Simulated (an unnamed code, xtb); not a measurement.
Isomers of C4H6F2 in order of energy

5 gas-phase structures of C4H6F2, from a drawn sample of its isomers (lower ones may exist). Each was relaxed with GFN2-xTB:

A. `FC1(F)CCC1`, a singlet
B. `F[C@H]1C[C@H](F)C1`, a singlet
C. `F[C@@H]1CC[C@@H]1F`, a singlet
D. `F[C@H]1C[C@@H](F)C1`, a singlet
E. `F[C@@H]1CC[C@H]1F`, a singlet

Make a reasoned guess at their ranking by r2SCAN-D4/def2-SVP single-point energy.

Calculated order at r2SCAN-D4/def2-SVP: A (0.0), D (9.8), E (10.4), B (11.7), C (14.6) kcal/mol. Less than 1 kcal/mol parts D and E, so the order within that pair means little.

Energies above the lowest of each column, in kcal/mol; the last columns are at B3LYP/def2-SVP geometries:

```
structure  GFN2-xTB  HF/STO-3G  r2SCAN-D4/def2-SVP  B3LYP/def2-SVP  CCSD(T)/def2-SVP + ΔMP2/def2-TZVPP
        A       0.0        0.0                 0.0             0.0                                 0.0
        D       4.2        8.4                 9.8             8.6                                 7.0
        E       4.3        8.6                10.4             8.2                                 6.5
        B       4.1        9.5                11.7             9.7                                 7.8
        C       8.8       11.3                14.6            12.5                                10.4
```

Every level run on A puts it lowest or level with the lowest. CCSD(T)/def2-SVP + ΔMP2/def2-TZVPP orders those it was run on as A (0.0), E (6.5), D (7.0), B (7.8), C (10.4) kcal/mol. Less than 1 kcal/mol parts E and D; D and B, so the order within those pairs means little. ΔMP2 is the change of the MP2 energy from the smaller to the larger basis.

Over these structures GFN2-xTB departs from r2SCAN-D4/def2-SVP by 2.0 kcal/mol on average once a common shift is removed. The r2SCAN-D4/def2-SVP energy: about 3.6 s on a shared host (unnamed code).

Hardware for the timed runs behind this: 2 threads of Intel Xeon at 2.5 GHz (Skylake/Cascade Lake). The machines were shared with other jobs. The unnamed code was a development build.
